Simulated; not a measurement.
**fcc Pt**

Calculation: PBE (plane waves, PAW).

Numerical settings: plane-wave cutoff 500 eV, 14×20×1 k mesh (along the axes of the cell as run), Fermi–Dirac smearing 0.1 eV, scalar-relativistic PAW data made under PBE.

Cell: relaxed at this level.

- surface energy of the (110) face = 1.88 J/m²
- work function of the (110) face = 5.28 eV

The slab of 12 atoms is relaxed and unreconstructed.

Spin–orbit coupling is not included.

The computed numbers hold no vibrational or temperature effects.

Computing time: roughly 40 core-minutes.

The program is a code for electronic structure.
